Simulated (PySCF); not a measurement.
Gas-phase reaction: 4 C2H4O (ethylene oxide) + 4 H → CH3COOH + 2 C3H8O (1-propanol)

Energies from PySCF, thermal terms from the rigid-rotor harmonic-oscillator model, ideal gas at 1 bar. Table values come from the NASA 1993 polynomials. S°(298 K) at PBE0/def2-TZVP differs from the NASA 1993 table for C3H8O (1-propanol) (-22 J/mol/K); whether the harmonic model or the table's entry is off was not settled. † marks an energy on the PBE0/def2-TZVP geometry and frequencies. Open shells (unrestricted): H (multiplicity 2); the rest are closed-shell singlets. B3LYP is the form with VWN-RPA correlation. For this reaction the table lies outside the span of B3LYP, M06-2X, MP2, PBE0, r2SCAN, ωB97M-V, ωB97X-V in their largest bases here; which side is off was not settled. No R ln 2 is added for the mirror-image form of C3H8O (1-propanol). The harmonic model lacks anharmonicity and excited electronic states, which grow with temperature; levels with a mode under 35 cm⁻¹ are left out. Internal rotation in CH3COOH, C3H8O (1-propanol) is treated as a harmonic vibration of one conformer, which makes the entropy rough. The table's entry may be an old estimate for C2H4O (ethylene oxide), C3H8O (1-propanol) (not checked at source).

ΔH° and ΔS° at 298 K: table -1604 kJ, -502 J/K; B3LYP/def2-TZVP† -1573 kJ, -539 J/K; BLYP/def2-TZVP† -1526 kJ, -539 J/K; M06-2X/def2-TZVP† -1541 kJ, -539 J/K.

Task: With the heat capacities included, give log10 K at 800, 1000, 1200, 2000, 2500 K for each.

Result: 
```tsv
T (K)	table	B3LYP/def2-TZVP†	BLYP/def2-TZVP†	M06-2X/def2-TZVP†
800	77.9	74.1	71.0	72.0
1000	56.7	53.4	50.9	51.7
1200	42.5	39.6	37.5	38.2
2000	14.1	12.0	10.8	11.2
2500	5.6	3.8	2.8	3.1
```
Ten kJ in ΔG° is worth 0.65 decades in K at 800 K and 0.21 at 2500 K. Holding ΔH° and ΔS° at their 298 K values would give 7.3 (table), 4.7 (B3LYP/def2-TZVP†), 3.7 (BLYP/def2-TZVP†) at 2500 K.
